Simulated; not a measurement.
Stretching the C1–H2 bond in CH3 (SMILES [CH3]) (multiplicity 2 held, fragments rigid). Energies count from the point at 1.079 Å.
Geometry at that point (charge 0, multiplicity 2):
```xyz
4

C      0.000     0.000     0.000
H      1.069    -0.146    -0.002
H     -0.661    -0.853     0.005
H     -0.408     0.999    -0.002
```

Restricted levels (R-, RO-) in cc, def2 and unpolarised 6-31G sets keep to the state of the molecule at rest. Unrestricted levels (U-) break spin symmetry where that is lower. Curves can end on different states.

The values were computed with an electronic-structure code (Gaussian orbitals). Values without a source in brackets are computed.

Question: One of these levels gives 373.0 kJ/mol for the energy at R = 3.453 Å. Which?
A. U-PBE/cc-pVTZ
B. RO-r2SCAN/cc-pVTZ
C. U-HF/cc-pVTZ

Answer: C, U-HF/cc-pVTZ. The others give 489.4 (U-PBE/cc-pVTZ), 679.4 (RO-r2SCAN/cc-pVTZ)

Doubts at one or more of the structures used: a spin-contaminated determinant (U-HF/cc-pVTZ, U-PBE/cc-pVTZ); a restricted determinant that unrestricted orbitals would lower (RO-r2SCAN/cc-pVTZ).

The program is a quantum-chemistry and plane-wave code.
